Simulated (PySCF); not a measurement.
Isomers of C6H6N2, mass 106.053 u with the commonest isotopes. The calculation used PySCF 2.14.0, PBE0-D3(BJ)/def2-SVP geometry optimisation, gas phase. One conformer each, none proved a minimum here; rigid rotors.

Question: Order these by radius of gyration √(Σ m r²/M), largest first.
A. `[N:1]#[C:2][CH2:3]/[CH:4]=[CH:5]/[CH2:6][C:7]#[N:8]` with C2–C3–C4–C5 -119°, C4–C5–C6–C7 120°
B. `[CH:1]#[C:2][C@:3]([CH3:4])([C:5]#[N:6])[N:7]=[CH2:8]` with C2–C3–N7–C8 119°
C. `[CH2:1]=[CH:2]/[CH:3]=[N:4]\[C:5](=[CH2:6])[C:7]#[N:8]` with C1–C2–C3–N4 -179°, C3–N4–C5–C6 153°
D. `[CH2:1]=[N:2][c:3]1[cH:4][cH:5][cH:6][cH:7][n:8]1` with C1–N2–C3–C4 -168°
E. `c1cc2[nH]ccc2[nH]1`

Answer: A (2.712 Å), C (2.119 Å), B (1.931 Å), D (1.910 Å), E (1.757 Å).

Question: Order these by rotational constant B, largest first.
A. `[N:1]#[C:2][CH2:3]/[CH:4]=[CH:5]/[CH2:6][C:7]#[N:8]` with C2–C3–C4–C5 -119°, C4–C5–C6–C7 120°
B. `[CH:1]#[C:2][C@:3]([CH3:4])([C:5]#[N:6])[N:7]=[CH2:8]` with C2–C3–N7–C8 119°
C. `[CH2:1]=[N:2][c:3]1[cH:4][cH:5][cH:6][cH:7][n:8]1` with C1–N2–C3–C4 -168°
D. `[CH2:1]=[CH:2]/[CH:3]=[N:4]\[C:5](=[CH2:6])[C:7]#[N:8]` with C1–C2–C3–N4 -179°, C3–N4–C5–C6 153°
E. `C1=CC2=C(C=CN2)N1`

Answer: E (2187 MHz), B (1881 MHz), C (1719 MHz), D (1485 MHz), A (681.5 MHz).

Question: Order these by rotational constant A, largest first.
A. `[CH:1]#[C:2][C@:3]([CH3:4])([C:5]#[N:6])[N:7]=[CH2:8]` with C2–C3–N7–C8 119°
B. `[CH2:1]=[CH:2]/[CH:3]=[N:4]\[C:5](=[CH2:6])[C:7]#[N:8]` with C1–C2–C3–N4 -179°, C3–N4–C5–C6 153°
C. `c1cc2[nH]ccc2[nH]1`
D. `[N:1]#[C:2][CH2:3]/[CH:4]=[CH:5]/[CH2:6][C:7]#[N:8]` with C2–C3–C4–C5 -119°, C4–C5–C6–C7 120°
E. `[CH2:1]=[N:2][c:3]1[cH:4][cH:5][cH:6][cH:7][n:8]1` with C1–N2–C3–C4 -168°

Answer: D (10344 MHz), E (5418 MHz), C (5253 MHz), B (3481 MHz), A (2459 MHz).

```json
{"SMILES": "C=C/C=N\\C(=C)C#N", "point group": "C1", "Ia (u·Å²)": "145.18", "Ib (u·Å²)": "340.44", "Ic (u·Å²)": "467.21", "κ": "-0.66", "μa (D)": "1.51", "μb (D)": "1.95", "μc (D)": "1.04"}
{"SMILES": "c1cc2[nH]ccc2[nH]1", "point group": "C2h", "Ia (u·Å²)": "96.20", "Ib (u·Å²)": "231.12", "Ic (u·Å²)": "327.32", "κ": "-0.65", "μa (D)": "0.00", "μb (D)": "0.00", "μc (D)": "0.00"}
{"SMILES": "N#CC/C=C/CC#N", "point group": "Ci", "Ia (u·Å²)": "48.86", "Ib (u·Å²)": "741.55", "Ic (u·Å²)": "769.26", "κ": "-0.99", "μa (D)": "0.00", "μb (D)": "0.00", "μc (D)": "0.00"}
{"SMILES": "C=Nc1ccccn1", "point group": "C1", "Ia (u·Å²)": "93.28", "Ib (u·Å²)": "294.04", "Ic (u·Å²)": "386.31", "κ": "-0.80", "μa (D)": "1.43", "μb (D)": "0.13", "μc (D)": "0.41"}
{"SMILES": "C#C[C@](C)(C#N)N=C", "point group": "C1", "Ia (u·Å²)": "205.56", "Ib (u·Å²)": "268.62", "Ic (u·Å²)": "316.41", "κ": "-0.34", "μa (D)": "0.92", "μb (D)": "1.79", "μc (D)": "0.63"}
```

Time and hardware: 5 timed runs behind this (PBE0-D3(BJ)/def2-SVP geometry optimisation; inputs of 14 atoms) took 30 s to 1.8 min of wall time each (median 70 s), on one thread (processor not recorded).
